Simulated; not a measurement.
## How far each method lies from RCCSDT(Q) for H2O, singlet

Geometry: a point of a stretch scan, not a stationary point.

```json
{"atom": "O", "x (Å)": "0.0000", "y (Å)": "-0.0854", "z (Å)": "0.0263"}
{"atom": "H", "x (Å)": "0.0000", "y (Å)": "0.8581", "z (Å)": "-1.2047"}
{"atom": "H", "x (Å)": "0.0000", "y (Å)": "0.4983", "z (Å)": "0.7878"}
```

Basis cc-pVTZ. Only valence electrons are correlated (noble-gas cores frozen), which leaves 8 electrons in 57 orbitals. R marks a restricted (for open shells ROHF) determinant, U an unrestricted one. Active spaces: pair = (2e, 2o) about the gap; valence = (8e, 6o) chosen from the atoms' valence shells.

Full CI isn't at hand for all of this; RCCSDT(Q) serves as the reference, and is uncertain by about the last step of the cluster series. The frozen core follows each run's orbitals, which can shift R against U totals by a few meV.

Unrestricted rows (U) aren't spin-pure: their determinants' ⟨S²⟩ exceeds S(S+1) by up to 0.56, so they mix in states of higher spin.

* UHF ⟨S²⟩: 0.561
* T1 diagnostic (RCCSD): 0.0151
* largest doubles amplitude (RCCSD): 0.165

```tsv
level	E − E(RCCSDT(Q)) (meV)	share of correlation (%)	wall time
RHF	8278	0.00	–
UHF	7753	6.34	–
RMP2	564	93.19	–
UMP2	1468	82.27	–
CISD	797	90.38	1 s
RCCSD	335	95.95	–
UCCSD	376	95.45	–
RCCSD(T)	28	99.66	1.5 s
UCCSD(T)	75	99.09	6 s
BCCD(T)	30	99.64	0.64 s
RCCSDT	27	99.67	–
UCCSDT	29	99.64	–
UCCSDT(Q)	-1	100.01	55 s
CASSCF (pair space)	6648	19.69	–
NEVPT2 (pair space)	462	94.42	0.36 s
CASSCF (valence space)	5816	29.74	–
NEVPT2 (valence space)	841	89.85	0.57 s
MRCISD (valence space)	329	96.02	–
MRCISD+Q (valence space)	72	99.13	1.3 s
```

The correlation energy at RCCSDT(Q), counted from RHF, is -8.278 eV. That run took 14 s on 1 thread of Arm Neoverse V2, shared host.

Times hold each run's SCF and search for its determinant on a shared host, so for small cases they say little of a method's own cost; they ran on 1 thread of Arm Neoverse V2.

Natural occupations of CASSCF (valence space) about the gap: 1.999 1.998 1.976 1.850 0.152 0.025; effectively unpaired electrons, Σ n²(2−n)², 0.16.
